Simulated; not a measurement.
A nudged elastic band was laid between two geometries of C4H11NO (17 atoms, charge 0, multiplicity 1).

Level of theory: RKS PBE-D4/def2-SVP.

```
movable images  : 7
climbing image  : yes
spring          : 5.0 eV/Å²
optimiser       : quadratic models (default)
start path      : through a guess of the saddle point
force threshold : 0.05 eV/Å
iteration limit : 60
end points      : relaxed
```

Initial state:

```xyz
17
Properties=species:S:1:pos:R:3
C 0.427 -2.358 -0.702
C 0.996 -0.969 -0.976
O 1.380 -0.286 0.219
C 0.324 0.376 0.872
N -0.178 1.486 0.090
C -1.416 2.068 0.571
H 0.194 -2.879 -1.653
H -0.513 -2.310 -0.114
H 1.153 -2.976 -0.135
H 1.920 -1.050 -1.586
H 0.273 -0.343 -1.546
H -0.547 -0.299 1.075
H 0.748 0.667 1.867
H 0.555 2.199 -0.007
H -2.227 1.309 0.536
H -1.724 2.904 -0.089
H -1.385 2.462 1.621
```

Final state:

```xyz
17
Properties=species:S:1:pos:R:3
C 0.399 -2.361 -0.714
C 0.923 -0.967 -1.048
O 1.396 -0.267 0.104
C 0.390 0.388 0.837
N -0.190 1.486 0.091
C -1.391 2.057 0.670
H 1.180 -2.964 -0.209
H 0.091 -2.892 -1.638
H -0.486 -2.319 -0.046
H 1.794 -1.040 -1.733
H 0.146 -0.356 -1.561
H -0.453 -0.295 1.118
H 0.890 0.693 1.792
H 0.524 2.206 -0.072
H -2.192 1.288 0.711
H -1.764 2.882 0.031
H -1.276 2.462 1.710
```

(1) Which bonds break or form, and what moves?

(2) Give the energies along the band, and the barrier.

(3) What is the geometry of the highest image?

(4) What are the harmonic wavenumbers there?

Results:

(1) No bond is made or broken. The dihedral H9–C1–C2–O3 goes from -57 to 63°. The two ends are copies of one structure, up to a mirror image or an exchange of like atoms.

(2) It converged. The highest image is number 4 of 0 to 8, 13.2 kJ/mol above the ends, which have the same energy within 2 meV. A vibrational analysis at the climbing image gives one clearly imaginary mode, 245i cm⁻¹: a first-order saddle point.

| image | path coordinate (Å) | energy (kJ/mol) | dihedral H9–C1–C2–O3 (°) |
| --- | --- | --- | --- |
| 0 | 0.00 | 0.0 | -57 |
| 1 | 0.56 | 0.5 | -52 |
| 2 | 1.11 | 3.7 | -36 |
| 3 | 1.67 | 10.0 | -16 |
| 4 | 2.23 | 13.2 | 4 |
| 5 | 2.69 | 10.9 | 21 |
| 6 | 3.15 | 5.6 | 38 |
| 7 | 3.61 | 1.3 | 53 |
| 8 | 4.07 | 0.0 | 63 |

(3) 
```xyz
17
Properties=species:S:1:pos:R:3
C 0.345 -2.321 -0.706
C 0.961 -0.948 -1.049
O 1.442 -0.245 0.099
C 0.433 0.400 0.837
N -0.188 1.468 0.084
C -1.410 1.999 0.654
H 0.937 -3.158 -1.126
H -0.695 -2.429 -1.074
H 0.331 -2.461 0.394
H 1.847 -1.070 -1.704
H 0.233 -0.304 -1.589
H -0.386 -0.302 1.143
H 0.942 0.734 1.778
H 0.497 2.211 -0.095
H -2.180 1.199 0.707
H -1.816 2.800 0.002
H -1.313 2.425 1.687
```

(4) 245i, 58, 101, 156, 239, 268, 328, 477, 531, 753, 817, 849, 963, 1001, 1011, 1025, 1087, 1119, 1129, 1165, 1185, 1248, 1274, 1310, 1347, 1362, 1387, 1405, 1415, 1418, 1422, 1435, 1445, 1452, 2854, 2866, 2900, 2965, 2977, 2990, 3032, 3050, 3066, 3069, 3447 cm⁻¹.

Run time: 3.3 min on 2 threads of AMD EPYC 7R13 Processor (Zen 3), on a shared host, peak memory 0.21 GiB.
